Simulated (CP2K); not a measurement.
# PBE/DZVP-MOLOPT-SR-GTH (core potential) run of CH4OSi (SMILES CO[SiH])

Aim: the energy change on altering one bond length of CH4OSi at PBE/DZVP-MOLOPT-SR-GTH (core potential), from 2 runs. 

The results are computed with CP2K 2026.2.

### Step 1. The system as given

CH4OSi: 7 atoms, total charge 0, spin state singlet. As SMILES, `CO[SiH]`. Geometry: relaxed at PBE0-D4/def2-TZVP. This is one conformer, not always the lowest.

Bond lengths: C1–O2 1.410 Å, O2–Si3 1.639 Å, C1–H4 1.092 Å, C1–H5 1.095 Å, C1–H6 1.092 Å, Si3–H7 1.552 Å. Angles: C1–O2–Si3 130.6°, O2–C1–H4 109.2°, O2–C1–H5 110.9°, O2–C1–H6 109.2°, O2–Si3–H7 97.1°, H4–C1–H5 109.5°, H4–C1–H6 108.5°, H5–C1–H6 109.5°.

### Step 2. The energy at PBE/DZVP-MOLOPT-SR-GTH (core potential)

File molecule.inp:

```
&FORCE_EVAL
    METHOD QUICKSTEP
    &DFT
        BASIS_SET_FILE_NAME BASIS_MOLOPT
        POTENTIAL_FILE_NAME GTH_POTENTIALS
        &QS
            METHOD GPW
            EPS_DEFAULT 1.0E-10
        &END QS
        &MGRID
            CUTOFF 400
            REL_CUTOFF 50
            NGRIDS 4
        &END MGRID
        &POISSON
            PERIODIC NONE
            POISSON_SOLVER WAVELET
        &END POISSON
        &SCF
            SCF_GUESS ATOMIC
            EPS_SCF 1.0E-06
            MAX_SCF 80
            ADDED_MOS 10
            &DIAGONALIZATION
                ALGORITHM STANDARD
            &END DIAGONALIZATION
            &MIXING
                METHOD BROYDEN_MIXING
                ALPHA 0.4
                NBUFFER 8
            &END MIXING
        &END SCF
        &XC
            &XC_FUNCTIONAL PBE
            &END XC_FUNCTIONAL
        &END XC
        &PRINT
            &MOMENTS
                PERIODIC F
                REFERENCE COM
                MAX_MOMENT 1
            &END MOMENTS
            &MO ON
                ENERGIES T
                OCCUPATION_NUMBERS T
                NDIGITS 6
                &EACH
                    QS_SCF 0
                &END EACH
                ADD_LAST NUMERIC
            &END MO
            &HIRSHFELD OFF
            &END HIRSHFELD
        &END PRINT
    &END DFT
    &SUBSYS
        &CELL
            ABC 13.1 13.1 13.1
            PERIODIC NONE
        &END CELL
        &COORD
            C     -0.512400     0.485500    -0.338500
            O     -0.443200    -0.446500     0.717600
            Si     0.796900    -1.387300     1.229900
            H     -1.296400     0.180800    -1.035500
            H      0.443800     0.547500    -0.868700
            H     -0.769300     1.467500     0.065400
            H      1.841700    -0.915600     0.184100
        &END COORD
        &TOPOLOGY
            &CENTER_COORDINATES
            &END CENTER_COORDINATES
        &END TOPOLOGY
        &KIND C
            BASIS_SET DZVP-MOLOPT-SR-GTH-q4
            POTENTIAL GTH-PBE-q4
        &END KIND
        &KIND O
            BASIS_SET DZVP-MOLOPT-SR-GTH-q6
            POTENTIAL GTH-PBE-q6
        &END KIND
        &KIND Si
            BASIS_SET DZVP-MOLOPT-SR-GTH-q4
            POTENTIAL GTH-PBE-q4
        &END KIND
        &KIND H
            BASIS_SET DZVP-MOLOPT-SR-GTH-q1
            POTENTIAL GTH-PBE-q1
        &END KIND
    &END SUBSYS
&END FORCE_EVAL
&GLOBAL
    PROJECT molecule
    RUN_TYPE ENERGY
    PRINT_LEVEL MEDIUM
&END GLOBAL
```

Started as:

```bash
$ OMP_NUM_THREADS=1 cp2k.psmp molecule.inp > molecule.out
```

Output, shortened:

```text
CP2K| version string:                                       CP2K version 2026.2
[...]
 GLOBAL| Method name                                                        CP2K
[...]
 GLOBAL| Run type                                                         ENERGY
[...]
 DFT| Spin restricted Kohn-Sham (RKS) calculation                            RKS
 DFT| Multiplicity                                                             1
[...]
 DFT| Charge                                                                   0
[...]
 FUNCTIONAL| PBE:
 QS| Method:                                                                 GPW
[...]
 QS| Density cutoff [a.u.]:                                                200.0
[...]
 QS| Relative density cutoff [a.u.]:                                        25.0
[...]
                             - Atoms:                                          7
[...]
                             - Spherical basis functions:                     59
[...]
 Number of electrons:                                                         18
[...]
     1 NoMix/Diag. 0.40E+00    3.4     0.91831783       -27.3691761706 -2.74E+01
[...]
    18 Broy./Diag. 0.40E+00    3.4     0.00000078       -27.9567481417 -6.28E-06
  *** SCF run converged in    18 steps ***
[...]
  Overlap energy of the core charge distribution:               0.00000086838244
  Self energy of the core charge distribution:                -70.76110326938267
  Core Hamiltonian energy:                                     20.34227445036953
  Hartree energy:                                              30.30894986636821
  Exchange-correlation energy:                                 -7.84687005740873
  Total energy:                                               -27.95674814167122
[...]
                     Mulliken Population Analysis
 #  Atom  Element  Kind  Atomic population                           Net charge
       1     C        1          4.143222                             -0.143222
       2     O        2          6.282866                             -0.282866
       3     Si       3          3.858391                              0.141609
       4     H        4          0.913723                              0.086277
       5     H        4          0.920723                              0.079277
       6     H        4          0.913681                              0.086319
       7     H        4          0.967394                              0.032606
 # Total charge                             18.000000                 -0.000000
[...]
  Dipole moment [Debye]
    X=  0.1312754E+00 Y=  0.9631485E+00 Z= -0.1186856E+01  Total=      1.5341175
 ENERGY| Total FORCE_EVAL ( QS ) energy [hartree]            -27.956748141671216
[...]
```

It took 63 s on 1 thread of Arm Neoverse V2, shared host; peak memory 2.7 GiB.

### Step 3. The distorted shape, same level

File run.inp:

```
&GLOBAL
   PROJECT run
   RUN_TYPE ENERGY
   PRINT_LEVEL MEDIUM
&END GLOBAL
&FORCE_EVAL
   METHOD Quickstep
   &DFT
      BASIS_SET_FILE_NAME BASIS_MOLOPT
      POTENTIAL_FILE_NAME GTH_POTENTIALS
      &QS
         METHOD GPW
         EPS_DEFAULT 1.0E-10
      &END QS
      &MGRID
         CUTOFF 400
         REL_CUTOFF 50
         NGRIDS 4
      &END MGRID
      &POISSON
         PERIODIC NONE
         POISSON_SOLVER WAVELET
      &END POISSON
      &SCF
         SCF_GUESS ATOMIC
         EPS_SCF 1.0E-06
         MAX_SCF 80
         ADDED_MOS 3
         &DIAGONALIZATION
            ALGORITHM STANDARD
         &END DIAGONALIZATION
         &MIXING
            METHOD PULAY_MIXING
            ALPHA 0.2
            NBUFFER 4
         &END MIXING
      &END SCF
      &XC
         &XC_FUNCTIONAL PBE
         &END XC_FUNCTIONAL
      &END XC
      &PRINT
         &MOMENTS
            PERIODIC F
            REFERENCE COM
            MAX_MOMENT 1
         &END MOMENTS
         &MO ON
            ENERGIES T
            OCCUPATION_NUMBERS T
            NDIGITS 6
            &EACH
               QS_SCF 0
            &END EACH
            ADD_LAST NUMERIC
         &END MO
         &HIRSHFELD OFF
         &END HIRSHFELD
      &END PRINT
   &END DFT
   &SUBSYS
      &CELL
         ABC 13.1 13.1 13.1
         PERIODIC NONE
      &END CELL
      &COORD
         C     -0.990525     0.454498    -0.073386
         O     -0.921325    -0.477502     0.982714
         Si     0.318775    -1.418302     1.495014
         H     -1.774525     0.149798    -0.770386
         H      0.443800     0.547500    -0.868700
         H     -1.247425     1.436498     0.330514
         H      1.363575    -0.946602     0.449214
      &END COORD
      &TOPOLOGY
         &CENTER_COORDINATES
         &END CENTER_COORDINATES
      &END TOPOLOGY
      &KIND C
         BASIS_SET DZVP-MOLOPT-SR-GTH-q4
         POTENTIAL GTH-PBE-q4
      &END KIND
      &KIND O
         BASIS_SET DZVP-MOLOPT-SR-GTH-q6
         POTENTIAL GTH-PBE-q6
      &END KIND
      &KIND Si
         BASIS_SET DZVP-MOLOPT-SR-GTH-q4
         POTENTIAL GTH-PBE-q4
      &END KIND
      &KIND H
         BASIS_SET DZVP-MOLOPT-SR-GTH-q1
         POTENTIAL GTH-PBE-q1
      &END KIND
   &END SUBSYS
&END FORCE_EVAL
```

Started as:

```bash
$ OMP_NUM_THREADS=1 cp2k.psmp -i run.inp > run.out 2>&1
```

Output, shortened:

```text
CP2K| version string:                                       CP2K version 2026.2
[...]
 GLOBAL| Method name                                                        CP2K
[...]
 GLOBAL| Run type                                                         ENERGY
[...]
 DFT| Spin restricted Kohn-Sham (RKS) calculation                            RKS
 DFT| Multiplicity                                                             1
[...]
 DFT| Charge                                                                   0
[...]
 FUNCTIONAL| PBE:
 QS| Method:                                                                 GPW
[...]
 QS| Density cutoff [a.u.]:                                                200.0
[...]
 QS| Relative density cutoff [a.u.]:                                        25.0
[...]
                             - Atoms:                                          7
[...]
                             - Spherical basis functions:                     59
[...]
 Number of electrons:                                                         18
[...]
     1 NoMix/Diag. 0.20E+00    3.3     0.88739054       -27.2779418892 -2.73E+01
[...]
    23 Pulay/Diag. 0.20E+00    3.1     0.00000087       -27.8824651965 -3.82E-07
  *** SCF run converged in    23 steps ***
[...]
  Overlap energy of the core charge distribution:               0.00000059575339
  Self energy of the core charge distribution:                -70.76110326938267
  Core Hamiltonian energy:                                     20.06600923840463
  Hartree energy:                                              30.54658531772590
  Exchange-correlation energy:                                 -7.73395707905087
  Total energy:                                               -27.88246519654962
[...]
  Dipole moment [Debye]
    X=  0.2190514E+00 Y=  0.7360738E+00 Z= -0.9633980E+00  Total=      1.2320405
 ENERGY| Total FORCE_EVAL ( QS ) energy [hartree]            -27.882465196549617
[...]
```

It took 75 s on 1 thread of Arm Neoverse V2, shared host; peak memory 2 GiB.

### Step 4. Results

Level: PBE/DZVP-MOLOPT-SR-GTH (core potential).

```
                                                         quantity         value
                                        first shape: total energy  -27.95675 Eh
                                       first shape: dipole moment        1.53 D
                                         first shape: HOMO energy      -5.22 eV
                                         first shape: LUMO energy      -2.59 eV
                                       first shape: HOMO–LUMO gap       2.64 eV
                                    distorted shape: total energy  -27.88247 Eh
                                   distorted shape: dipole moment        1.23 D
                                     distorted shape: HOMO energy      -5.26 eV
                                     distorted shape: LUMO energy      -2.67 eV
                                   distorted shape: HOMO–LUMO gap       2.60 eV
energy change with the C1–H5 bond stretched from 1.095 to 1.643 Å      2.021 eV
```

**Reading.** One bond (distorted shape) is far stretched, which a spin-restricted single reference describes badly; a broken-symmetry solution may lie lower. With the C1–H5 bond stretched from 1.095 to 1.643 Å the energy rises by 2.02 eV (47 kcal/mol). The first shape isn't relaxed at this level, so the change isn't measured from a minimum. A restricted reference can't describe the breaking bond well at this length.
